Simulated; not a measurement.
A run for the program: R-BHLYP/def2-TZVPPD on C2H4 (SMILES C=C). Files ending in .json are basis or fitting sets from the Basis Set Exchange.

Input:
```yaml
crystal:
  periodic: [false, false, false]
  atoms:
    - {symbol: C, position_ang: [-0.59843565, -0.09265139, -0.06241815]}
    - {symbol: C, position_ang: [0.72115646, 0.00542229, 0.00956969]}
    - {symbol: H, position_ang: [-1.22991201, 0.78381028, -0.14477628]}
    - {symbol: H, position_ang: [-1.09910985, -1.05316677, -0.04231906]}
    - {symbol: H, position_ang: [1.35262203, -0.87117569, 0.09082696]}
    - {symbol: H, position_ang: [1.22190329, 0.96588439, -0.01056249]}
basis:
  gaussian:
    orbitals: def2-TZVPPD.json
hamiltonian:
  xc: {name: BHLYP}
scf: {lower_state_search: off}
```

It printed:

```
WARN dft: RAYON_NUM_THREADS=1 ignored (pool sized by the plan → 1); use --threads N
Functional definition: BHLYP
these checks for a lower state are left out or cut short: stability, starts, cluster_reference, orbital_swaps, neighbouring_geometries, increment
integrals: 0.03 GiB planned
694 factors; their error is unknown
mean field: 0.41 GiB planned
mean field evaluation 1: about -2134.5373 eV, gradient 3.8e1 eV
mean field evaluation 2: about -2135.7040 eV, gradient 3.0e1 eV
mean field evaluation 4: about -2137.8890 eV, gradient 1.2e-1 eV
mean field evaluation 8: about -2137.8958 eV, gradient 4.6e-2 eV
mean field -2137.89577151 eV, -78.5662204851 hartree, gradient 3.0e-6 eV, S^2 0.000000; 0 other end points of the search recorded, 0 dependent functions left out
reference -2137.89589847 eV, -78.5662251507 hartree; 8, 8 occupied and 134, 134 virtual orbitals, 694 factors
Total energy: -2137.89589847 eV, -78.5662251507 hartree
Checks for a lower state left out: stability, starts, cluster_reference, orbital_swaps, neighbouring_geometries, increment
```

The calculation finished and met its thresholds.

Cost: around 1.0 core-seconds (rough).
